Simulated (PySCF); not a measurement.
# PH3F+ (SMILES F[PH3+]) at 3 levels

We compute a comparison of 3 runs (HF/x2c-SVPall, HF/x2c-TZVPall, HF/x2c-TZVPPall) of PH3F+. 

The results are computed with PySCF 2.14.0.

## Step 1: The structure to begin with

PH3F+: 5 atoms, total charge +1, spin state singlet. As SMILES, `F[PH3+]`. The shape is that of a GFN2-xTB optimisation.

Bond lengths: F1–P2 1.558 Å, P2–H3 1.382 Å, P2–H4 1.383 Å, P2–H5 1.383 Å. Angles: F1–P2–H3 102.8°, F1–P2–H4 102.8°, F1–P2–H5 102.8°, H3–P2–H4 115.3°, H3–P2–H5 115.3°, H4–P2–H5 115.3°.

## Step 2: The response to a field at HF/x2c-SVPall (sfX2C) (run 1)

job.py reads:

```python
import numpy
from pyscf import gto, scf
from pyscf.prop.polarizability import rhf

system = gto.M(
    atom=[
    ('F', (-1.365490, 0.250400, 0.341100)),
    ('P', (0.122590, -0.022380, -0.030680)),
    ('H', (0.038180, -0.428620, -1.349370)),
    ('H', (0.486130, -1.008290, 0.868130)),
    ('H', (0.718590, 1.208890, 0.170830)),
],
    basis='x2c-svpall',
    charge=1,
    verbose=4,
    max_memory=1860,
    spin=0,
)

mf = scf.RHF(system)
mf = mf.sfx2c1e()
mf.conv_tol = 1e-10
mf.kernel()
if not mf.converged:
    mf = mf.newton().run(mf.mo_coeff, mf.mo_occ)

e_final = mf.e_tot
print('E(%s) = %.9f' % ('HF', e_final))
pol = rhf.Polarizability(mf)
alpha = pol.polarizability()
print('isotropic polarizability %.4f bohr^3' % (numpy.trace(alpha) / 3))
alpha_w = pol.polarizability_with_freq(freq=0.0774)
beta = pol.hyper_polarizability()
```

Launch:

```
OMP_NUM_THREADS=1 python job.py
```

Log:

```text
PySCF version 2.14.0

[INPUT] num. atoms = 5
[INPUT] num. electrons = 26
[INPUT] charge = 1
[INPUT] spin (= nelec alpha-beta = 2S) = 0
[INPUT] symmetry False subgroup None
[INPUT] Mole.unit = angstrom
[INPUT] Symbol           X                Y                Z      unit          X                Y                Z       unit  Magmom
[INPUT]  1 F     -1.365490000000   0.250400000000   0.341100000000 AA   -2.580402125832   0.473187421591   0.644585581089 Bohr   0.0
[INPUT]  2 P      0.122590000000  -0.022380000000  -0.030680000000 AA    0.231661525610  -0.042292070668  -0.057976797502 Bohr   0.0
[INPUT]  3 H      0.038180000000  -0.428620000000  -1.349370000000 AA    0.072149743436  -0.809974411511  -2.549939740704 Bohr   0.0
[INPUT]  4 H      0.486130000000  -1.008290000000   0.868130000000 AA    0.918652560935  -1.905391954138   1.640527940519 Bohr   0.0
[INPUT]  5 H      0.718590000000   1.208890000000   0.170830000000 AA    1.357938295851   2.284471014725   0.322821913859 Bohr   0.0

nuclear repulsion = 69.9709160987918
number of shells = 12
number of NR pGTOs = 81
number of NR cGTOs = 47
basis = x2c-svpall
ecp = {}

******** <class 'pyscf.x2c.sfx2c1e.sfX2C1eRHF'> ********
method = sfX2C1eRHF
initial guess = minao
damping factor = 0
level_shift factor = 0
DIIS = <class 'pyscf.scf.diis.CDIIS'>
diis_start_cycle = 1
diis_space = 8
diis_damp = 0
SCF conv_tol = 1e-10
SCF conv_tol_grad = None
SCF max_cycles = 50
direct_scf = True
direct_scf_tol = 1e-13

******** <class 'pyscf.x2c.sfx2c1e.SpinFreeX2CHelper'> ********
approx = 1e
xuncontract = 1
Set gradient conv threshold to 1e-05
Initial guess from minao.
init E= -442.683457195627
  HOMO = -0.481395358036507  LUMO = 0.0214259741295653  gap/eV = 13.68247
cycle= 1 E= -442.251916516167  delta_E= 0.432  |g|= 0.569  |ddm|= 1.88
  HOMO = -0.833613998435021  LUMO = -0.211901720529393  gap/eV = 16.91765
cycle= 2 E= -442.327868291754  delta_E= -0.076  |g|= 0.279  |ddm|= 0.714
  HOMO = -0.851962822812209  LUMO = -0.160760091331097  gap/eV = 18.80858
cycle= 3 E= -442.341095006519  delta_E= -0.0132  |g|= 0.0564  |ddm|= 0.21
  HOMO = -0.837140102805087  LUMO = -0.145305102154932  gap/eV = 18.82579
cycle= 4 E= -442.341793348482  delta_E= -0.000698  |g|= 0.0101  |ddm|= 0.0422
  HOMO = -0.83886683958906  LUMO = -0.145685797428552  gap/eV = 18.86242
cycle= 5 E= -442.341835553269  delta_E= -4.22e-05  |g|= 0.00157  |ddm|= 0.0116
  HOMO = -0.839149859593533  LUMO = -0.146038991473142  gap/eV = 18.86051
cycle= 6 E= -442.341836807104  delta_E= -1.25e-06  |g|= 0.000281  |ddm|= 0.00258
  HOMO = -0.839171488835491  LUMO = -0.14601391430297  gap/eV = 18.86178
cycle= 7 E= -442.341836854918  delta_E= -4.78e-08  |g|= 6.61e-05  |ddm|= 0.000589
  HOMO = -0.83917846716102  LUMO = -0.146020988293  gap/eV = 18.86178
cycle= 8 E= -442.341836857625  delta_E= -2.71e-09  |g|= 1.42e-05  |ddm|= 0.000115
  HOMO = -0.839177785148062  LUMO = -0.14601913338723  gap/eV = 18.86181
cycle= 9 E= -442.34183685775  delta_E= -1.25e-10  |g|= 1.97e-06  |ddm|= 2.88e-05
  HOMO = -0.839177808341421  LUMO = -0.146018962037346  gap/eV = 18.86181
cycle= 10 E= -442.341836857753  delta_E= -2.96e-12  |g|= 2.42e-07  |ddm|= 5.88e-06
  HOMO = -0.839177798481322  LUMO = -0.146018933779108  gap/eV = 18.86181
Extra cycle  E= -442.341836857753  delta_E= -1.14e-13  |g|= 8.08e-08  |ddm|= 4.57e-07
converged SCF energy = -442.341836857753
E(HF) = -442.341836858
Isotropic polarizability 16.2051215299
Polarizability anisotropy 2.07000739224
isotropic polarizability 16.2051 bohr^3
```

Run time: 3 s. Hardware: 1 thread of Arm Neoverse V1, shared host; peak memory 0.13 GiB.

## Step 3: The response to a field at HF/x2c-TZVPall (sfX2C) (run 2)

input.py reads:

```python
import numpy
from pyscf import gto, scf
from pyscf.prop.polarizability import rhf

molecule = gto.Mole()
molecule.atom = '''
F       -1.365490       0.250400       0.341100
P        0.122590      -0.022380      -0.030680
H        0.038180      -0.428620      -1.349370
H        0.486130      -1.008290       0.868130
H        0.718590       1.208890       0.170830
'''
molecule.max_memory = 1860
molecule.verbose = 4
molecule.basis = 'x2c-tzvpall'
molecule.charge = 1
molecule.spin = 0
molecule.build()

myscf = scf.RHF(molecule)
myscf = myscf.x2c()
myscf.conv_tol = 1e-10
myscf.kernel()
if not myscf.converged:
    myscf = myscf.newton().run(myscf.mo_coeff, myscf.mo_occ)

energy = myscf.e_tot
print('E = %.10f Eh' % energy)
pol = rhf.Polarizability(myscf)
alpha = pol.polarizability()
print('isotropic polarizability %.4f bohr^3' % (numpy.trace(alpha) / 3))
alpha_w = pol.polarizability_with_freq(freq=0.0774)
beta = pol.hyper_polarizability()
```

Launch:

```
OMP_NUM_THREADS=1 python input.py
```

Log:

```text
PySCF version 2.14.0

[INPUT] num. atoms = 5
[INPUT] num. electrons = 26
[INPUT] charge = 1
[INPUT] spin (= nelec alpha-beta = 2S) = 0
[INPUT] symmetry False subgroup None
[INPUT] Mole.unit = angstrom
[INPUT] Symbol           X                Y                Z      unit          X                Y                Z       unit  Magmom
[INPUT]  1 F     -1.365490000000   0.250400000000   0.341100000000 AA   -2.580402125832   0.473187421591   0.644585581089 Bohr   0.0
[INPUT]  2 P      0.122590000000  -0.022380000000  -0.030680000000 AA    0.231661525610  -0.042292070668  -0.057976797502 Bohr   0.0
[INPUT]  3 H      0.038180000000  -0.428620000000  -1.349370000000 AA    0.072149743436  -0.809974411511  -2.549939740704 Bohr   0.0
[INPUT]  4 H      0.486130000000  -1.008290000000   0.868130000000 AA    0.918652560935  -1.905391954138   1.640527940519 Bohr   0.0
[INPUT]  5 H      0.718590000000   1.208890000000   0.170830000000 AA    1.357938295851   2.284471014725   0.322821913859 Bohr   0.0

nuclear repulsion = 69.9709160987918
number of shells = 14
number of NR pGTOs = 133
number of NR cGTOs = 86
basis = x2c-tzvpall
ecp = {}

******** <class 'pyscf.x2c.sfx2c1e.sfX2C1eRHF'> ********
method = sfX2C1eRHF
initial guess = minao
damping factor = 0
level_shift factor = 0
DIIS = <class 'pyscf.scf.diis.CDIIS'>
diis_start_cycle = 1
diis_space = 8
diis_damp = 0
SCF conv_tol = 1e-10
SCF conv_tol_grad = None
SCF max_cycles = 50
direct_scf = True
direct_scf_tol = 1e-13

******** <class 'pyscf.x2c.sfx2c1e.SpinFreeX2CHelper'> ********
approx = 1e
xuncontract = 1
Set gradient conv threshold to 1e-05
[... 1 set-up line as earlier in the session ...]
init E= -442.960520505429
  HOMO = -0.480229829261778  LUMO = 0.00147724252857984  gap/eV = 13.10792
cycle= 1 E= -442.524358994591  delta_E= 0.436  |g|= 0.576  |ddm|= 1.56
  HOMO = -0.844532553116714  LUMO = -0.22570296367725  gap/eV = 16.83921
cycle= 2 E= -442.603244513158  delta_E= -0.0789  |g|= 0.305  |ddm|= 0.563
  HOMO = -0.853153387284141  LUMO = -0.174773447549967  gap/eV = 18.45966
cycle= 3 E= -442.617040201563  delta_E= -0.0138  |g|= 0.0639  |ddm|= 0.156
  HOMO = -0.837096052464141  LUMO = -0.157721363792703  gap/eV = 18.48673
cycle= 4 E= -442.617940244865  delta_E= -0.0009  |g|= 0.014  |ddm|= 0.0429
  HOMO = -0.838827136534996  LUMO = -0.157801125455954  gap/eV = 18.53166
cycle= 5 E= -442.618015637018  delta_E= -7.54e-05  |g|= 0.00289  |ddm|= 0.0116
  HOMO = -0.839215003773733  LUMO = -0.158257665735569  gap/eV = 18.52979
cycle= 6 E= -442.618019398681  delta_E= -3.76e-06  |g|= 0.000548  |ddm|= 0.0025
  HOMO = -0.839298496373417  LUMO = -0.158319097601307  gap/eV = 18.53039
cycle= 7 E= -442.618019588889  delta_E= -1.9e-07  |g|= 7.98e-05  |ddm|= 0.000906
  HOMO = -0.83929831787599  LUMO = -0.158315077068814  gap/eV = 18.53050
cycle= 8 E= -442.618019593108  delta_E= -4.22e-09  |g|= 1.47e-05  |ddm|= 0.000156
  HOMO = -0.839298495158171  LUMO = -0.158317244216995  gap/eV = 18.53044
cycle= 9 E= -442.618019593245  delta_E= -1.38e-10  |g|= 3.04e-06  |ddm|= 2.4e-05
  HOMO = -0.839298149701203  LUMO = -0.158316898813723  gap/eV = 18.53044
cycle= 10 E= -442.61801959325  delta_E= -5.12e-12  |g|= 6.76e-07  |ddm|= 3.55e-06
  HOMO = -0.839298251941389  LUMO = -0.158316994039929  gap/eV = 18.53044
Extra cycle  E= -442.618019593251  delta_E= -3.41e-13  |g|= 3e-07  |ddm|= 6.37e-07
converged SCF energy = -442.618019593251
E = -442.6180195933 Eh
Isotropic polarizability 17.782447373
Polarizability anisotropy 0.864224004085
isotropic polarizability 17.7824 bohr^3
```

It took 32 s on 1 thread of Arm Neoverse V1, shared host; peak memory 0.18 GiB.

## Step 4: The polarisability at HF/x2c-TZVPPall (sfX2C) (run 3)

calc.py reads:

```python
import numpy
from pyscf import gto, scf
from pyscf.prop.polarizability import rhf

molecule = gto.Mole()
molecule.atom = '''
F     -2.580402     0.473187     0.644586
P      0.231662    -0.042292    -0.057977
H      0.072150    -0.809974    -2.549940
H      0.918653    -1.905392     1.640528
H      1.357938     2.284471     0.322822
'''
molecule.spin = 0
molecule.basis = 'x2c-tzvppall'
molecule.unit = 'bohr'
molecule.charge = 1
molecule.verbose = 4
molecule.max_memory = 1860
molecule.build()

mf = scf.RHF(molecule)
mf = mf.sfx2c1e()
mf.conv_tol = 1e-10
mf.kernel()
if not mf.converged:
    mf = mf.newton().run(mf.mo_coeff, mf.mo_occ)

etot = mf.e_tot
print(f'total energy: {etot:.8f} hartree')
pol = rhf.Polarizability(mf)
alpha = pol.polarizability()
print('isotropic polarizability %.4f bohr^3' % (numpy.trace(alpha) / 3))
alpha_w = pol.polarizability_with_freq(freq=0.0774)
beta = pol.hyper_polarizability()
```

Launch:

```
OMP_NUM_THREADS=1 python calc.py
```

Log:

```text
PySCF version 2.14.0

[INPUT] num. atoms = 5
[INPUT] num. electrons = 26
[INPUT] charge = 1
[INPUT] spin (= nelec alpha-beta = 2S) = 0
[INPUT] symmetry False subgroup None
[INPUT] Mole.unit = bohr
[INPUT] Symbol           X                Y                Z      unit          X                Y                Z       unit  Magmom
[INPUT]  1 F     -1.365489933412   0.250399776904   0.341100221678 AA   -2.580402000000   0.473187000000   0.644586000000 Bohr   0.0
[INPUT]  2 P      0.122590251036  -0.022379962604  -0.030680107158 AA    0.231662000000  -0.042292000000  -0.057977000000 Bohr   0.0
[INPUT]  3 H      0.038180135768  -0.428619782238  -1.349370137213 AA    0.072150000000  -0.809974000000  -2.549940000000 Bohr   0.0
[INPUT]  4 H      0.486130232343  -1.008290024269   0.868130031476 AA    0.918653000000  -1.905392000000   1.640528000000 Bohr   0.0
[INPUT]  5 H      0.718589843442   1.208889992208   0.170830045584 AA    1.357938000000   2.284471000000   0.322822000000 Bohr   0.0

nuclear repulsion = 69.9709102249285
number of shells = 17
number of NR pGTOs = 157
number of NR cGTOs = 115
basis = x2c-tzvppall
ecp = {}

******** <class 'pyscf.x2c.sfx2c1e.sfX2C1eRHF'> ********
method = sfX2C1eRHF
initial guess = minao
damping factor = 0
level_shift factor = 0
DIIS = <class 'pyscf.scf.diis.CDIIS'>
diis_start_cycle = 1
diis_space = 8
diis_damp = 0
SCF conv_tol = 1e-10
SCF conv_tol_grad = None
SCF max_cycles = 50
direct_scf = True
direct_scf_tol = 1e-13

******** <class 'pyscf.x2c.sfx2c1e.SpinFreeX2CHelper'> ********
approx = 1e
xuncontract = 1
Set gradient conv threshold to 1e-05
[... 1 set-up line as earlier in the session ...]
init E= -442.960254847003
  HOMO = -0.480328036641407  LUMO = 0.00135267251174298  gap/eV = 13.10720
cycle= 1 E= -442.525370010905  delta_E= 0.435  |g|= 0.576  |ddm|= 1.53
  HOMO = -0.844409023406928  LUMO = -0.225702792977025  gap/eV = 16.83585
cycle= 2 E= -442.604260767675  delta_E= -0.0789  |g|= 0.305  |ddm|= 0.549
  HOMO = -0.852996415109299  LUMO = -0.174750692538844  gap/eV = 18.45601
cycle= 3 E= -442.618089841428  delta_E= -0.0138  |g|= 0.0642  |ddm|= 0.16
  HOMO = -0.836900656828549  LUMO = -0.157646091791044  gap/eV = 18.48346
cycle= 4 E= -442.618994393126  delta_E= -0.000905  |g|= 0.0141  |ddm|= 0.0436
  HOMO = -0.838653999587258  LUMO = -0.157712803921314  gap/eV = 18.52935
cycle= 5 E= -442.619070416428  delta_E= -7.6e-05  |g|= 0.00292  |ddm|= 0.0114
  HOMO = -0.839032078792696  LUMO = -0.158157559025732  gap/eV = 18.52754
cycle= 6 E= -442.619074143782  delta_E= -3.73e-06  |g|= 0.000567  |ddm|= 0.0023
  HOMO = -0.839117309884738  LUMO = -0.158218168617886  gap/eV = 18.52821
cycle= 7 E= -442.61907434801  delta_E= -2.04e-07  |g|= 8.27e-05  |ddm|= 0.000826
  HOMO = -0.839118177222352  LUMO = -0.158216622667815  gap/eV = 18.52828
cycle= 8 E= -442.619074352654  delta_E= -4.64e-09  |g|= 1.39e-05  |ddm|= 0.000162
  HOMO = -0.839118228578885  LUMO = -0.1582184755353  gap/eV = 18.52823
cycle= 9 E= -442.619074352777  delta_E= -1.23e-10  |g|= 2.99e-06  |ddm|= 2.29e-05
  HOMO = -0.839117871878987  LUMO = -0.158218113280753  gap/eV = 18.52823
cycle= 10 E= -442.61907435278  delta_E= -3.41e-12  |g|= 6.35e-07  |ddm|= 3.04e-06
  HOMO = -0.839117936770395  LUMO = -0.158218177926621  gap/eV = 18.52823
Extra cycle  E= -442.61907435278  delta_E= 3.41e-13  |g|= 2.69e-07  |ddm|= 6.49e-07
converged SCF energy = -442.61907435278
total energy: -442.61907435 hartree
Isotropic polarizability 18.1200496774
Polarizability anisotropy 0.769570580701
isotropic polarizability 18.1200 bohr^3
```

Wall time 97 s (1 thread of Arm Neoverse V1, shared host); peak memory 0.31 GiB.

## Step 5: Overview of the runs

| run | level | energy (Eh) | HOMO energy (eV) | LUMO energy (eV) | HOMO–LUMO gap (eV) | wall time |
| --- | --- | --- | --- | --- | --- | --- |
| 1 | HF/x2c-SVPall (sfX2C) | -442.341837 | -22.84 | -3.97 | 18.86 | 3 s |
| 2 | HF/x2c-TZVPall (sfX2C) | -442.618020 | -22.84 | -4.31 | 18.53 | 32 s |
| 3 | HF/x2c-TZVPPall (sfX2C) | -442.619074 | -22.83 | -4.31 | 18.53 | 97 s |

## Step 6: Summary of results

| quantity | value |
| --- | --- |
| run 3: total energy | -442.61907 Eh |
| run 3: HOMO energy | -22.83 eV |
| run 3: LUMO energy | -4.31 eV |
| run 3: HOMO–LUMO gap | 18.53 eV |
| run 3: mean static polarisability | 18.1 bohr³ |
| run 3: mean polarisability at ω = 0.0774 Eh | 18.4 bohr³ |

The HOMO–LUMO gap runs from 18.53 eV (HF/x2c-TZVPPall) to 18.86 eV (HF/x2c-SVPall). All runs together took 2.2 min, the longest 97 s.
